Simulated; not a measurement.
CH₄O, charge -1, doublet, at the geometry of the source list (a state made from the parent by changing its charge; the spin is typed, not shown lowest) (a gas-phase anion, which may not be bound at this level); MP2/6-311G** run with an electronic-structure code.

The input:
Input:
```yaml
crystal:
  periodic: [false, false, false]
  atoms:
    - {symbol: C, position_ang: [-0.36290000, 0.00740000, 0.01720000]}
    - {symbol: O, position_ang: [0.90680000, -0.43770000, -0.39480000]}
    - {symbol: H, position_ang: [-0.49680000, -0.09510000, 1.09940000]}
    - {symbol: H, position_ang: [-1.08980000, -0.62370000, -0.49020000]}
    - {symbol: H, position_ang: [-0.53830000, 1.05070000, -0.26620000]}
    - {symbol: H, position_ang: [1.58100000, 0.09850000, 0.03460000]}
basis:
  gaussian:
    orbitals: 6-311G__.json
total_charge: -1
magnetization: {spin_polarized: true, initial_magnetization: 1}
correlation: {method: mp2}
```
The basis file holds 6-311G** in the JSON format of the Basis Set Exchange.

The log (banner, timings and long lists left out):

```
Functional definition: HF
487 factors; integrals over basis functions are off by at most 8.6e-4 eV
mean field evaluation 1: about -3125.7587 eV, gradient 1.6e1 eV
mean field evaluation 2: about -3125.7667 eV, gradient 1.6e1 eV
mean field evaluation 4: about -3127.2420 eV, gradient 2.1e0 eV
mean field evaluation 8: about -3127.2998 eV, gradient 3.4e-1 eV
mean field evaluation 16: about -3127.3373 eV, gradient 5.6e-5 eV
mean field evaluation 32: about -3126.8648 eV, gradient 2.6e0 eV
a density is far from that of the atoms, so the factors are made again for it
506 factors; integrals over basis functions are off by at most 1.0e-3 eV
mean field evaluation 64: about -3127.2305 eV, gradient 1.0e0 eV
mean field -3127.33745266 eV, -114.9275316000 hartree, gradient 6.0e-6 eV, S^2 0.751680; 5 other end points of the search recorded, 0 dependent functions left out
2 core orbitals not correlated
reference -3127.33745266 eV, -114.9275316000 hartree; 8, 7 occupied and 50, 51 virtual orbitals, 506 factors
second order -10.26124547 eV of doubles, -0.00000000 eV of singles
Total energy: -3137.59869813 eV, -115.3046254155 hartree
```
